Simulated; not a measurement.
**ClH4NSi: composite energy at a relaxed geometry from a Python script**

Aim: a composite energy at a relaxed geometry, for ClH4NSi, run from a script. SMILES: N[SiH2]Cl.

All numbers are computed with an electronic-structure code through its Python package. The levels of theory stand in the script.

### Step 1. The system

Bond lengths: N1–Si2 1.651 Å, Si2–Cl3 2.024 Å, N1–H4 1.066 Å, N1–H5 1.036 Å, Si2–H6 1.494 Å, Si2–H7 1.498 Å. Angles: N1–Si2–Cl3 107.5°, N1–Si2–H6 108.4°, N1–Si2–H7 109.0°, Cl3–Si2–H6 109.2°, Cl3–Si2–H7 110.9°, H6–Si2–H7 111.7°, Si2–N1–H4 105.8°, Si2–N1–H5 110.3°, H4–N1–H5 104.0°.

The script holds or builds the structure itself.

### Step 2. The script

The input, composite_clh4nsi.py:

```python
# -*- coding: utf-8 -*-
'''Relax ClH4NSi cheaply, then refine its energy.'''

import dft as az
from ase import Atoms
import numpy as np

atoms = Atoms(['N', 'Si', 'Cl', 'H', 'H', 'H', 'H'], positions=[
    (-0.7796, -0.2793, -0.7021),
    (0.5591, 0.0082, 0.2199),
    (0.5826, -1.3658, 1.7057),
    (-0.8868, 0.5738, -1.3318),
    (-1.6315, -0.2639, -0.1124),
    (0.4372, 1.3728, 0.8149),
    (1.7802, -0.1138, -0.6399),
])
mol = az.Crystal.molecule_from_ase(atoms)

calc = (
    mol.calculation()
    .basis(gaussian='def2-SVP')
    .functional('r2scan')
)
symbols = [site.symbol for site in mol.cartesian_sites]
start = np.array([site.position_ang for site in mol.cartesian_sites], dtype=float)
summary = calc.relax(force_tolerance=0.01).run(threads=1).report
end = np.array(summary['positions_ang'])
print('final positions (A) and the move of each atom')
for symbol, xyz, old in zip(symbols, end, start):
    print(f'{symbol:2s} {xyz[0]:10.5f} {xyz[1]:10.5f} {xyz[2]:10.5f}   {np.linalg.norm(xyz - old):7.4f}')

minimum = az.Crystal.molecule()
for symbol, place in zip(symbols, end):
    minimum = minimum.atom(symbol, place.tolist())
at_minimum = minimum.calculation()
# MP2 extrapolated to the basis limit, plus the small-basis difference CCSD(T) - MP2
level = lambda method, basis: at_minimum.basis(gaussian=basis).correlation(method).run(threads=1).report
small, large, cluster = level('mp2', 'cc-pVDZ'), level('mp2', 'cc-pVTZ'), level('ccsd_t', 'cc-pVDZ')
corr = lambda each: (each['free_energy_ev'] - each['reference_energy_ev']) / 27.211386246
mp2_limit = (27 * corr(large) - 8 * corr(small)) / 19
pieces = {'HF / cc-pVTZ': large['reference_energy_ev'] / 27.211386246, 'MP2 correlation, DZ-TZ limit': mp2_limit, 'CCSD(T) - MP2 / cc-pVDZ': corr(cluster) - corr(small)}
for name, value in pieces.items():
    print(f'{name:32s} {value:14.6f} Ha')
print(f'{"sum":32s} {sum(pieces.values()):14.6f} Ha')
print('T1 diagnostic', round(cluster['correlation']['coupled_cluster']['t1_diagnostic'], 4))
```

### Step 3. The calls as engine input

The engine receives this input (first run):

```yaml
crystal:
  periodic: [false, false, false]
  atoms:
    - { symbol: "N", position_ang: [-0.7796, -0.2793, -0.7021] }
    - { symbol: Si, position_ang: [0.5591, 0.0082, 0.2199] }
    - { symbol: Cl, position_ang: [0.5826, -1.3658, 1.7057] }
    - { symbol: H, position_ang: [-0.8868, 0.5738, -1.3318] }
    - { symbol: H, position_ang: [-1.6315, -0.2639, -0.1124] }
    - { symbol: H, position_ang: [0.4372, 1.3728, 0.8149] }
    - { symbol: H, position_ang: [1.7802, -0.1138, -0.6399] }
basis:
  gaussian:
    orbitals: def2-SVP
hamiltonian:
  xc: r2scan
relax:
  f_tol: 0.01
```

### Step 4. The run

Run with:

```console
$ python composite_clh4nsi.py
```

Output:

```text
final positions (A) and the move of each atom
N    -0.85154    0.14866   -0.68503    0.4343
Si    0.56291    0.12109    0.28496    0.1303
Cl    0.78163   -1.56969    1.50165    0.3505
H    -0.93061   -0.47801   -1.48100    1.0632
H    -1.76012    0.28764   -0.25178    0.5832
H     0.51750    1.28672    1.20395    0.4065
H     1.74144    0.13559   -0.61846    0.2533
HF / cc-pVTZ                        -805.353289 Ha
MP2 correlation, DZ-TZ limit          -0.581762 Ha
CCSD(T) - MP2 / cc-pVDZ               -0.048624 Ha
sum                                 -805.983675 Ha
T1 diagnostic 0.0097
```

It took 65 s on 1 thread of Arm Neoverse V1, shared host; peak memory 0.33 GiB.

### Step 5. Path of the relaxation of run 0

Step by step:

| step | energy from step 1 (eV) | largest force component (eV/Å) |
| --- | --- | --- |
| 1 | 0.0000 | 2.9703 |
| 2 | -0.2446 | 1.2643 |
| 3 | -0.3151 | 0.4586 |
| 4 | -0.3162 | 0.6543 |
| 5 | -0.3672 | 0.4902 |
| 6 | -0.4088 | 0.8105 |
| 7 | -0.4547 | 0.2250 |
| 8 | -0.4598 | 0.3771 |
| 9 | -0.3763 | 1.7922 |
| 10 | -0.4731 | 0.0823 |
| 11 | -0.4715 | 0.1697 |
| 12 | -0.4743 | 0.0222 |
| 13 | -0.4745 | 0.0040 |

Step 1 is the start. Steps 9, 11 were tried and not accepted.

Before: Bond lengths: N1–Si2 1.651 Å, Si2–Cl3 2.024 Å, N1–H4 1.066 Å, N1–H5 1.036 Å, Si2–H6 1.494 Å, Si2–H7 1.498 Å. Angles: N1–Si2–Cl3 107.5°, N1–Si2–H6 108.4°, N1–Si2–H7 109.0°, Cl3–Si2–H6 109.2°, Cl3–Si2–H7 110.9°, H6–Si2–H7 111.7°, Si2–N1–H4 105.8°, Si2–N1–H5 110.3°, H4–N1–H5 104.0°.

After: Bond lengths: N1–Si2 1.715 Å, Si2–Cl3 2.094 Å, N1–H4 1.016 Å, N1–H5 1.016 Å, Si2–H6 1.485 Å, Si2–H7 1.485 Å. Angles: N1–Si2–Cl3 115.3°, N1–Si2–H6 108.2°, N1–Si2–H7 108.1°, Cl3–Si2–H6 106.1°, Cl3–Si2–H7 106.2°, H6–Si2–H7 113.1°, Si2–N1–H4 119.8°, Si2–N1–H5 119.9°, H4–N1–H5 110.4°.

Run 0 is this relaxation; the runs after it count from 1.

### Step 6. What each run gave

The 3 runs, in the order started:

| run | basis | method | energy (eV) | iterations in all | CPU time (s) |
| --- | --- | --- | --- | --- | --- |
| 1 | cc-pVDZ | mp2 | -21924.2277 | 11 | 0.78 |
| 2 | cc-pVTZ | mp2 | -21929.2037 | 14 | 4 |
| 3 | cc-pVDZ | ccsd_t | -21925.5508 | 17 | 2.6 |

### Step 7. Results

| quantity | value |
| --- | --- |
| T1 diagnostic | 0.0097 |
| composite energy | -805.983675 Ha |
| runs compared | 3 |

What this shows: The dearest, run 2, took some 5.1 times as long as run 1. A T1 diagnostic under about 0.02 supports a single-reference treatment, as here. Run 0: The relaxation took 10 moves; the largest shift is 1.063 Å, of atom 4 (H). So large a move can change the bonding: the results belong to the relaxed structure. Caveats:
- The sum leaves out core correlation, relativity, the Hartree-Fock basis error and zero-point energy; a DZ-TZ extrapolation is rough.
- Inner cores stay frozen, so this is valence correlation.
- For Al to Cl the sets with a tight d function, cc-pV(X+d)Z, are usual.
- An extrapolation from small basis sets is rough.
